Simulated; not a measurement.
# CH4SSi: energy of protonation at one site from a Python script

Aim: the energy of protonation at one site, for CH4SSi, run from a script. SMILES: [SiH3]C=S.

Program: the Python package of the program. Level of theory: B3LYP/def2-SVP. These are calculated values, not measurements.

## (1) The system

Bond lengths: Si1–C2 1.801 Å, C2–S3 1.651 Å, Si1–H4 1.436 Å, Si1–H5 1.531 Å, Si1–H6 1.531 Å, C2–H7 1.124 Å. Angles: Si1–C2–S3 118.1°, Si1–C2–H7 117.7°, S3–C2–H7 124.2°, C2–Si1–H4 113.7°, C2–Si1–H5 111.2°, C2–Si1–H6 113.9°, H4–Si1–H5 104.6°, H4–Si1–H6 109.2°, H5–Si1–H6 103.4°.

No structure file is read: the coordinates are typed or built in the script.

## (2) The code

Contents of ch4ssi.py:

```python
# -*- coding: utf-8 -*-
"""Adding a proton to CH4SSi."""

import dft as az
import numpy as np

system = (
    az.Crystal.molecule()
    .atom("Si", (-0.6209, 0.2235, -0.2323))
    .atom("C", (1.0196, -0.3375, 0.2539))
    .atom("S", (1.1364, -1.4175, 1.4976))
    .atom("H", (-1.4739, -0.8294, -0.7083))
    .atom("H", (-0.5455, 1.2141, -1.3971))
    .atom("H", (-1.3543, 1.0123, 0.8562))
    .atom("H", (1.8998, 0.0664, -0.3157))
)

model = system.calculation()
model = model.basis(gaussian="def2-SVP").functional("b3lyp")
symbols = [site.symbol for site in system.cartesian_sites]
start = np.array([site.position_ang for site in system.cartesian_sites], dtype=float)
summary = model.relax(force_tolerance=0.01).run(threads=1, backend="cpu").report
end = np.array(summary["positions_ang"])

# start the new hydrogen opposite the existing bonds
away = sum((end[2] - end[j]) / np.linalg.norm(end[2] - end[j]) for j in [1]) + np.array([0.15, 0.1, -0.2])
proton = end[2] + 1.4 * away / np.linalg.norm(away)
acid = az.Crystal.molecule()
for symbol, place in zip(symbols, end):
    acid = acid.atom(symbol, place.tolist())
acid = acid.atom("H", proton.tolist())
protonated = acid.calculation()
protonated = protonated.basis(gaussian="def2-SVP")
protonated = protonated.functional("b3lyp")
protonated = protonated.charge(1)
protonated = protonated.relax(force_tolerance=0.01, max_steps=80)
after = protonated.run(threads=1, backend="cpu").report
xyz = np.array(after["positions_ang"])
reach = np.linalg.norm(xyz[:-1] - xyz[-1], axis=1)
print(f"base {summary['free_energy_ev']:.5f} eV, protonated {after['free_energy_ev']:.5f} eV")
print(f"the proton ends {reach.min():.3f} A from {symbols[reach.argmin()]}{reach.argmin()}")
print(f"electronic proton affinity {96.485332 * (summary['free_energy_ev'] - after['free_energy_ev']):.1f} kJ/mol")
```

## (3) What the engine is handed

The engine receives this input (first run):

```yaml
crystal:
  periodic: [false, false, false]
  atoms:
    - { symbol: Si, position_ang: [-0.6209, 0.2235, -0.2323] }
    - { symbol: C, position_ang: [1.0196, -0.3375, 0.2539] }
    - { symbol: S, position_ang: [1.1364, -1.4175, 1.4976] }
    - { symbol: H, position_ang: [-1.4739, -0.8294, -0.7083] }
    - { symbol: H, position_ang: [-0.5455, 1.2141, -1.3971] }
    - { symbol: H, position_ang: [-1.3543, 1.0123, 0.8562] }
    - { symbol: H, position_ang: [1.8998, 0.0664, -0.3157] }
basis:
  gaussian:
    orbitals: def2-SVP
hamiltonian:
  xc: b3lyp
relax:
  f_tol: 0.01
```

## (4) Launch

On the command line:

```console
$ python ch4ssi.py
```

What it wrote:

```text
base -19808.41084 eV, protonated -19817.05393 eV
the proton ends 1.368 A from S2
electronic proton affinity 833.9 kJ/mol
```

It took 75 s on 1 thread of Arm Neoverse V1, shared host; peak memory 0.22 GiB.

## (5) Inputs of later runs

The engine's inputs for the other runs:

Run 2, against run 1:

```diff
@@ -4,7 +4,8 @@
-    - { symbol: Si, position_ang: [-0.6209, 0.2235, -0.2323] }
-    - { symbol: C, position_ang: [1.0196, -0.3375, 0.2539] }
-    - { symbol: S, position_ang: [1.1364, -1.4175, 1.4976] }
-    - { symbol: H, position_ang: [-1.4739, -0.8294, -0.7083] }
-    - { symbol: H, position_ang: [-0.5455, 1.2141, -1.3971] }
-    - { symbol: H, position_ang: [-1.3543, 1.0123, 0.8562] }
-    - { symbol: H, position_ang: [1.8998, 0.0664, -0.3157] }
+    - { symbol: Si, position_ang: [-0.6855309629852984, 0.2895407047462715, -0.28332721594177035] }
+    - { symbol: C, position_ang: [1.0222736217779416, -0.3404597945036202, 0.27310759299175535] }
+    - { symbol: S, position_ang: [1.2008752665468005, -1.4481567163337832, 1.4501835827497558] }
+    - { symbol: H, position_ang: [-1.534086393316259, -0.8701582799366505, -0.6740808729433349] }
+    - { symbol: H, position_ang: [-0.5398021262380177, 1.2184523657387571, -1.4431059860230542] }
+    - { symbol: H, position_ang: [-1.3268854182808005, 1.0147026081756578, 0.849880135518562] }
+    - { symbol: H, position_ang: [1.924356012495634, 0.06797911211336734, -0.2183572363519139] }
+    - { symbol: H, position_ang: [1.6421059023156737, -2.435075522339837, 2.339737851139594] }
@@ -15,0 +17 @@
+total_charge: 1.0
@@ -17,0 +20 @@
+  max_steps: 80
```

## (6) What the script built

Run 2 starts from these 8 atoms:

```xyz
8

Si   -0.686    0.290   -0.283
C     1.022   -0.340    0.273
S     1.201   -1.448    1.450
H    -1.534   -0.870   -0.674
H    -0.540    1.218   -1.443
H    -1.327    1.015    0.850
H     1.924    0.068   -0.218
H     1.642   -2.435    2.340
```

## (7) Run by run

From the records of these 2 runs:

```csv
run,system,energy (eV),SCF cycles in all,CPU time (s)
1,CH4SSi,-19808.4108,70,19
2,"CH5SSi, charge +1",-19817.0539,152,55
```

Totals carry meaning only in balanced differences at one level of theory.

## (8) Path of the relaxation of run 1

Step by step:

| step | energy from step 1 (eV) | largest force component (eV/Å) |
| --- | --- | --- |
| 1 | 0.0000 | 2.5577 |
| 2 | -0.1934 | 0.8896 |
| 3 | -0.2271 | 0.3336 |
| 4 | -0.2221 | 0.3077 |
| 5 | -0.2369 | 0.0223 |
| 6 | -0.2371 | 0.0116 |
| 7 | -0.2372 | 0.0026 |

Step 1 is the start. Step 4 was tried and not accepted.

Before: Bond lengths: Si1–C2 1.801 Å, C2–S3 1.651 Å, Si1–H4 1.436 Å, Si1–H5 1.531 Å, Si1–H6 1.531 Å, C2–H7 1.124 Å. Angles: Si1–C2–S3 118.1°, Si1–C2–H7 117.7°, S3–C2–H7 124.2°, C2–Si1–H4 113.7°, C2–Si1–H5 111.2°, C2–Si1–H6 113.9°, H4–Si1–H5 104.6°, H4–Si1–H6 109.2°, H5–Si1–H6 103.4°.

After: Bond lengths: Si1–C2 1.903 Å, C2–S3 1.626 Å, Si1–H4 1.489 Å, Si1–H5 1.493 Å, Si1–H6 1.490 Å, C2–H7 1.105 Å. Angles: Si1–C2–S3 122.4°, Si1–C2–H7 118.7°, S3–C2–H7 118.9°, C2–Si1–H4 109.3°, C2–Si1–H5 110.2°, C2–Si1–H6 109.0°, H4–Si1–H5 109.7°, H4–Si1–H6 109.5°, H5–Si1–H6 109.3°.

## (9) The relaxation of run 2, step by step

Relaxation path:

```
step  E - E(step 1) (eV)  largest force component (eV/Å)
   1              0.0000                          3.1929
   2             -1.1484                          3.7906
   3             -2.1407                          1.4790
   4             -2.5238                          0.8662
   5             -2.7727                          0.7443
   6             -2.8192                          1.2153
   7             -2.8742                          0.9474
   8             -2.8651                          0.7145
   9             -2.9079                          0.5132
  10             -2.9238                          0.1513
  11             -2.9222                          0.2920
  12             -2.9290                          0.0335
  13             -2.9301                          0.0848
  14             -2.9317                          0.1339
  15             -2.9324                          0.0112
  16             -2.9324                          0.0043
  17             -2.9325                          0.0047
  18             -2.9324                          0.0155
  19             -2.9325                          0.0012
```

Step 1 is the start. Steps 8, 11, 18 were tried and not accepted.

Before: Bond lengths: Si1–C2 1.903 Å, C2–S3 1.626 Å, Si1–H4 1.489 Å, Si1–H5 1.493 Å, Si1–H6 1.490 Å, C2–H7 1.105 Å, S3–H8 1.400 Å. Angles: Si1–C2–S3 122.4°, Si1–C2–H7 118.7°, S3–C2–H7 118.9°, C2–Si1–H4 109.3°, C2–Si1–H5 110.2°, C2–Si1–H6 109.0°, H4–Si1–H5 109.7°, H4–Si1–H6 109.5°, H5–Si1–H6 109.3°, C2–S3–H8 167.1°.

After: Bond lengths: Si1–C2 1.939 Å, C2–S3 1.639 Å, Si1–H4 1.479 Å, Si1–H5 1.485 Å, Si1–H6 1.485 Å, C2–H7 1.101 Å, S3–H8 1.368 Å. Angles: Si1–C2–S3 124.0°, Si1–C2–H7 118.3°, S3–C2–H7 117.7°, C2–Si1–H4 107.0°, C2–Si1–H5 102.5°, C2–Si1–H6 102.5°, H4–Si1–H5 115.0°, H4–Si1–H6 115.0°, H5–Si1–H6 113.0°, C2–S3–H8 101.1°.

## (10) Summary of results

```
                             quantity         value
           electronic proton affinity  833.9 kJ/mol
                        runs compared             2
     moves of the relaxation of run 1             5
               energy gained in run 1      0.237 eV
last largest force component of run 1   0.0026 eV/Å
     moves of the relaxation of run 2            15
               energy gained in run 2      2.932 eV
last largest force component of run 2   0.0012 eV/Å
```

Run 1: The relaxation took 5 moves; the largest shift is 0.106 Å, of atom 1 (Si). Run 2: The relaxation took 15 moves; the largest shift is 1.003 Å, of atom 7 (H). So large a move can change the bonding: the results belong to the relaxed structure. Reading the output:
- The proton is put on one chosen atom, which needn't be the most basic site, so the molecule's proton affinity can be higher; the ends are stationary points, not checked by frequencies, and zero-point and thermal terms count only where printed.
- b3lyp holds the VWN-RPA fit, as in Gaussian; the form of ORCA and Turbomole is b3lyp5.
